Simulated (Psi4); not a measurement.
# AlH3O (AlH2(OH)) at SCAN/heavy-aug-cc-pVDZ (sweep point 3)

What is the vertical singlet–triplet gap of AlH3O (AlH2(OH)) at SCAN/heavy-aug-cc-pVDZ (sweep point 3)? 

Program for the calculation: Psi4 1.11.

## 1. The molecule

The species is AlH3O (5 atoms), meant as a singlet with charge 0. As SMILES, `[H][Al]([H])[OH]`. The shape comes from GFN2-xTB, which is rough for such elements, and wasn't checked as a minimum.

Bond lengths: Al1–O4 1.636 Å, Al1–H2 1.532 Å, Al1–H3 1.531 Å, O4–H5 0.949 Å. Angles: Al1–O4–H5 179.6°, H2–Al1–O4 120.0°, H3–Al1–O4 120.0°, H2–Al1–H3 120.0°.

## 2. A single-point energy at SCAN/heavy-aug-cc-pVDZ (sweep point 3)

Contents of calc.py:

```python
import psi4

psi4.set_memory('1600 MB')
psi4.set_num_threads(1)
psi4.set_output_file('alh3o.out', False)

molecule = psi4.geometry("""
0 1
Al     0.51357087     0.85249325    -0.20649037
H      3.39957950     0.78845043    -0.41834757
H     -0.90899606     3.34294441    -0.58923550
O     -1.04964838    -1.73860473     0.42832532
H     -1.95450594    -3.24528337     0.78574812
units bohr
symmetry c1
""")

psi4.set_options({
    'basis': 'heavy-aug-cc-pVDZ',
    'puream': True,
    'scf_type': 'pk',
    'dft_radial_points': 99,
    'dft_spherical_points': 590,
})

e_tot, wfn = psi4.energy("scan", molecule=molecule, return_wfn=True)
print('E =', round(e_tot, 9))
for k, v in sorted(psi4.core.scalar_variables().items()):
    print(f'{k:45s} {v:18.10f}')
```

Started as:

```
python calc.py
```

alh3o.out, shortened:

```text
[...]
  Running in c1 symmetry.
[...]
  Nuclear repulsion =   53.319648531384388
[...]
  Multiplicity = 1
[...]
  Nalpha       = 12
  Nbeta        = 12
[...]
    Number of basis functions: 65
[...]
   @RKS iter   1:  -319.18510867727343   -2.63622e-01   1.28984e-02 DIIS/ADIIS
[...]
   @RKS iter   8:  -319.46542595257313   -1.58004e-08   2.32266e-07 DIIS
[...]
    Orbital Energies [Eh]
    ---------------------
    Doubly Occupied:
       1A    -55.757370     2A    -18.951909     3A     -4.077021
       4A     -2.618307     5A     -2.611643     6A     -2.608817
       7A     -0.946911     8A     -0.509307     9A     -0.346705
      10A     -0.308632    11A     -0.301418    12A     -0.253883
[...]
  @RKS Final Energy:  -319.46542595257313
   => Energetics <=
    Nuclear Repulsion Energy =             53.3196485313843880
    One-Electron Energy =                -548.7538107323895247
    Two-Electron Energy =                 204.3863984272462346
    DFT Exchange-Correlation Energy =     -28.4176621788142185
    Empirical Dispersion Energy =           0.0000000000000000
    VV10 Nonlocal Energy =                  0.0000000000000000
    Total Energy =                       -319.4654259525731277
[...]
 Multipole Moments:
 ------------------------------------------------------------------------------------
     Multipole            Electronic (a.u.)      Nuclear  (a.u.)        Total (a.u.)
 ------------------------------------------------------------------------------------
 L = 1.  Multiply by 2.5417464519 to convert [e a0] to [Debye]
 Dipole X            :         -0.3069672            0.0632259           -0.2437413
 Dipole Y            :         -0.5084751            0.1018853           -0.4065898
 Dipole Z            :          0.1262072           -0.0305793            0.0956279
 Magnitude           :                                                    0.4836009
[...]
```

The script printed:

```text
E = -319.465425953
CURRENT ENERGY                                   -319.4654259526
CURRENT REFERENCE ENERGY                         -319.4654259526
DD SOLVATION ENERGY                                 0.0000000000
DFT FUNCTIONAL TOTAL ENERGY                      -319.4654259526
DFT TOTAL ENERGY                                 -319.4654259526
DFT VV10 ENERGY                                     0.0000000000
DFT XC ENERGY                                     -28.4176621788
GRID ELECTRONS ALPHA                               11.9999997508
GRID ELECTRONS BETA                                11.9999997508
GRID ELECTRONS TOTAL                               23.9999995017
NUCLEAR REPULSION ENERGY                           53.3196485314
ONE-ELECTRON ENERGY                              -548.7538107324
PCM POLARIZATION ENERGY                             0.0000000000
PE ENERGY                                           0.0000000000
SCF ITERATION ENERGY                             -319.4654259526
SCF ITERATIONS                                      8.0000000000
SCF TOTAL ENERGY                                 -319.4654259526
TWO-ELECTRON ENERGY                               204.3863984272
XC GRID RADIAL POINTS                              99.0000000000
XC GRID SPHERICAL POINTS                          590.0000000000
XC GRID TOTAL POINTS                           283747.0000000000
```

Wall time 14 s (1 thread of Intel Xeon Platinum 8488C (Sapphire Rapids), shared host); peak memory 0.95 GiB.

## 3. The triplet

Contents of run.py:

```python
import psi4

psi4.set_memory('1600 MB')
psi4.set_num_threads(1)
psi4.set_output_file('psi4.out', False)

mol = psi4.geometry("""
0 3
Al     0.51357087     0.85249325    -0.20649037
H      3.39957950     0.78845043    -0.41834757
H     -0.90899606     3.34294441    -0.58923550
O     -1.04964838    -1.73860473     0.42832532
H     -1.95450594    -3.24528337     0.78574812
units au
symmetry c1
""")

options = {'basis': 'heavy-aug-cc-pVDZ', 'reference': 'uks', 'puream': True, 'scf_type': 'pk', 'dft_radial_points': 99, 'dft_spherical_points': 590, 'maxiter': 150}
psi4.set_options(options)

energy_value = psi4.energy('SCAN')
print(f'SCAN energy: {energy_value:.10f} Eh')
```

Started as:

```
python run.py
```

psi4.out, shortened:

```text
[...]
  Running in c1 symmetry.
[...]
  Nuclear repulsion =   53.319648531384388
[...]
  Multiplicity = 3
[...]
  Nalpha       = 13
  Nbeta        = 11
[...]
    Number of basis functions: 65
[...]
   @UKS iter   1:  -318.98456523968389   -6.30789e-02   1.30740e-02 ADIIS/DIIS
[...]
   @UKS iter  11:  -319.28466785909853   -1.36665e-07   8.52917e-07 DIIS
[...]
   @S^2 Observed:                2.007198912E+00
[...]
    Orbital Energies [Eh]
    ---------------------
    Alpha Occupied:
       1A    -55.764180     2A    -19.006100     3A     -4.086889
       4A     -2.623729     5A     -2.623238     6A     -2.622641
       7A     -0.997531     8A     -0.549201     9A     -0.419627
      10A     -0.376709    11A     -0.339811    12A     -0.334474
      13A     -0.101072
    Alpha Virtual:
      14A     -0.043263    15A     -0.000635    16A      0.015767
      17A      0.024868    18A      0.039894    19A      0.042546
      20A      0.059371    21A      0.068135    22A      0.087588
      23A      0.105092    24A      0.152844    25A      0.153164
[...]
  @UKS Final Energy:  -319.28466785909853
   => Energetics <=
    Nuclear Repulsion Energy =             53.3196485313843880
    One-Electron Energy =                -547.9745734396251464
    Two-Electron Energy =                 203.6817177602724200
    DFT Exchange-Correlation Energy =     -28.3114607111301488
    Empirical Dispersion Energy =           0.0000000000000000
    VV10 Nonlocal Energy =                  0.0000000000000000
    Total Energy =                       -319.2846678590985334
[...]
 Multipole Moments:
 ------------------------------------------------------------------------------------
     Multipole            Electronic (a.u.)      Nuclear  (a.u.)        Total (a.u.)
 ------------------------------------------------------------------------------------
 L = 1.  Multiply by 2.5417464519 to convert [e a0] to [Debye]
 Dipole X            :         -0.4495565            0.0632259           -0.3863306
 Dipole Y            :         -0.7457551            0.1018853           -0.6438698
 Dipole Z            :          0.1838412           -0.0305793            0.1532619
 Magnitude           :                                                    0.7663608
[...]
```

On the terminal:

```text
SCAN energy: -319.2846678591 Eh
```

It took 24 s on 1 thread of Intel Xeon Platinum 8488C (Sapphire Rapids), shared host; peak memory 0.96 GiB.

## 4. Summary of results

Level: SCAN/heavy-aug-cc-pVDZ (sweep point 3).

```
                                        quantity          value
                           singlet: total energy  -319.46543 Eh
                          singlet: dipole moment         1.23 D
                            singlet: HOMO energy       -6.91 eV
                            singlet: LUMO energy       -1.23 eV
                          singlet: HOMO–LUMO gap        5.68 eV
                           triplet: total energy  -319.28467 Eh
                          triplet: dipole moment         1.95 D
     triplet: HOMO energy (highest over α and β)       -2.75 eV
                                   triplet: ⟨S²⟩          2.007
vertical energy of the triplet above the singlet       4.919 eV
```

At this shape the triplet lies 4.92 eV (113 kcal/mol) above the singlet.
